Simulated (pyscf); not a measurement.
## Routes from H₃C–CH⁻–OH

Candidate steps break at most two bonds and form at most two. Each was searched with GFN2-xTB (tblite) first. Structures and frequencies: ωB97X-D3(BJ)/def2-SVPD in PySCF. MP2 and CC: frozen core, UHF for open shells. ΔMP2 is the change of the MP2 total energy from the triple- to the quadruple-zeta basis. Energies: CCSD(T)/def2-TZVPPD + ΔMP2(QZVPPD), kJ/mol, from the reactant's lowest minimum found, singlet surface; ΔG‡ with ideal gas, 1 atm, RRHO with modes under 100 cm⁻¹ raised to 100, one conformer, R ln 2 for chiral ones without a mode under 150 cm⁻¹.

| products | type | ΔE‡ | ΔE | ΔG‡ 298 K | ΔG‡ 900 K | ν‡ (cm⁻¹) |
|---|---|---|---|---|---|---|
| H₃C–CH₂–O⁻ | hydrogen shift | 97.8 | -146.4 | 87.2 | 92.3 | 1691i |
| H₂O + HC⁻=CH₂ | elimination | 177.2 | +32.9 | 156.8 | 148.5 | 837i |

Row 2: On the product side the descent ends in a bound adduct (not fully relaxed), 70.4 kJ/mol under the separated species and 199.0 kJ/mol under the saddle at ωB97X-D3(BJ)/def2-TZVPD. 

Plain bond fissions and candidates not yet searched are not listed, and one of them may be faster. Each barrier is that of the saddle found; lower ones may exist. The CCSD(T) − MP2 part came from the unnamed code, without density fitting, on the same reference, except for the saddle of row 1, where CCSD(T) was density-fitted.
